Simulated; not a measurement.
Input file:

```yaml
crystal:
  periodic: [false, false, false]
  atoms:
    - {symbol: B, position_ang: [-0.970111, 0.000000, 0.938233]}
    - {symbol: Al, position_ang: [0.393833, 0.000000, -0.442477]}
    - {symbol: H, position_ang: [-0.137254, 0.000000, 1.781329]}
basis:
  gaussian: {orbitals: 6-31G}
magnetization: {spin_polarized: false, initial_magnetization: 3}
correlation: {method: fic_mrcisd_q_relaxed, electrons: outside_noble_gas, active_space: {window: {electrons: 5, orbitals: 4}}}
scf: {lower_state_search: full}
```

```sh
$ dft run in.yaml --threads 1 --pin off --events-out ev --progress --plain --max-ram 2393MiB
```

Log:

```
296 factors; integrals over basis functions are off by at most 2.4e-4 eV
mean field evaluation 1: about -7264.1391 eV, gradient 7.7e0 eV
mean field evaluation 2: about -7264.1778 eV, gradient 7.8e0 eV
mean field evaluation 4: about -7265.1217 eV, gradient 1.1e0 eV
mean field evaluation 8: about -7265.1383 eV, gradient 2.4e-1 eV
mean field evaluation 16: about -7265.1502 eV, gradient 2.0e-6 eV
mean field evaluation 32: about -7223.8739 eV, gradient 8.7e1 eV
mean field evaluation 64: about -7262.2571 eV, gradient 2.1e1 eV
mean field evaluation 96: about -7262.6635 eV, gradient 1.8e1 eV
mean field evaluation 128: about -7265.1502 eV, gradient 7.0e-6 eV
mean field -7265.15024380 eV, -266.9893469638 hartree, gradient 7.0e-6 eV, S^2 3.750000; 7 other end points of the search recorded, 0 dependent functions left out
reference -7265.15024380 eV, -266.9893469638 hartree; 11, 8 occupied and 13, 16 virtual orbitals, 296 factors
state -7265.15024380 eV, -266.9893469638 hartree
contracted CI cycle   1: correlation 0.00000000 eV, 0.0000000000 hartree, residual 9.07e0 eV
contracted CI cycle   2: correlation -2.11080794 eV, -0.0775707609 hartree, residual 1.93e0 eV
contracted CI cycle   3: correlation -2.25635131 eV, -0.0829193812 hartree, residual 7.20e-1 eV
contracted CI cycle   4: correlation -2.27605712 eV, -0.0836435563 hartree, residual 3.06e-1 eV
contracted CI cycle   5: correlation -2.28060625 eV, -0.0838107339 hartree, residual 1.43e-1 eV
contracted CI cycle   6: correlation -2.28150948 eV, -0.0838439270 hartree, residual 5.10e-2 eV
contracted CI cycle   7: correlation -2.28161743 eV, -0.0838478940 hartree, residual 2.27e-2 eV
contracted CI cycle   8: correlation -2.28163925 eV, -0.0838486958 hartree, residual 1.09e-2 eV
contracted CI cycle   9: correlation -2.28164490 eV, -0.0838489034 hartree, residual 5.13e-3 eV
contracted CI cycle  10: correlation -2.28164613 eV, -0.0838489486 hartree, residual 2.36e-3 eV
contracted CI cycle  11: correlation -2.28164636 eV, -0.0838489573 hartree, residual 1.03e-3 eV
state -7265.15024380 eV, -266.9893469638 hartree; corrected -7267.64680640 eV, -267.0810939471 hartree
WARN: 1 active orbitals are nearly empty or full. The corrections depend on them more than the energy does, and are more stable in an active space without them
Total energy: -7267.64680640 eV, -267.0810939471 hartree
```

Ran on 1 thread of Intel Xeon Platinum 8488C, shared host: 0.63 s wall, 0.11 GiB peak host memory.
